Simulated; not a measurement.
# Calibrating wB97M-V/def2-TZVPP on S-containing molecules

The atomisation enthalpy at 298 K in kJ/mol of 6 S-containing molecules: x at wB97M-V/def2-TZVPP, y from tabulated heats of molecules and atoms (CRC Handbook of Chemistry and Physics). Shapes, held fixed at every level: PBE0-D4/def2-TZVP. Flexible molecules stand in one conformer, not always the lowest. Computed values hold a harmonic thermal term (PBE0-D4/def2-TZVP) and the atoms' spin-orbit lowering. Programs: an electronic-structure code.

| molecule | x (kJ/mol) | y (kJ/mol) |
| --- | --- | --- |
| C2H5NS (thioacetamide) | 3280 | 3262 |
| C2H6OS (dimethyl sulfoxide) | 3423 | 3419 |
| C3H6S3 (1,3,5-trithiane) | 4245 | 4210 |
| C4H6S (2,3-dihydrothiophene) | 4383 | ? |
| C4H10S (1-butanethiol) | 5429 | 5412 |
| C5H10S (cyclopentanethiol) | 6108 | 6089 |

Task: Fit y = c + s·x to the known rows and predict y for C4H6S.

Result: 
1. Means of the 5 rows: x = 4497.00, y = 4478.4.
2. Σ(Δx)² = 6162014, Σ(Δx·Δy) = 6150583, so the slope is 6150583/6162014 = 0.99814.
3. Intercept: 4478.4 − (0.99814) × 4497.00 = -10.2. The largest residual of the fit is 17.
4. C4H6S: -10.2 + 0.99814 × 4383 = 4365 kJ/mol.

The tabulated heats give 4362 kJ/mol, so the prediction is off by +3 kJ/mol, within the largest residual. Uncorrected, wB97M-V/def2-TZVPP misses it by +21 kJ/mol, and the other rows by 19 on average. The line removes about 90 % of this miss. Left out in turn, the other rows are missed by 11 kJ/mol on average.

Timing: 12 timed runs behind this (inputs of 9 to 16 atoms) needed 3.6 s to 4.7 min of wall time each (median 33 s), on 2 to 4 threads of various AMD EPYC and Arm Neoverse processors (where recorded), plus one NVIDIA H100 GPU for 4 of the runs. Some hosts and some GPUs were shared, so the times are rough. The program was a development build.
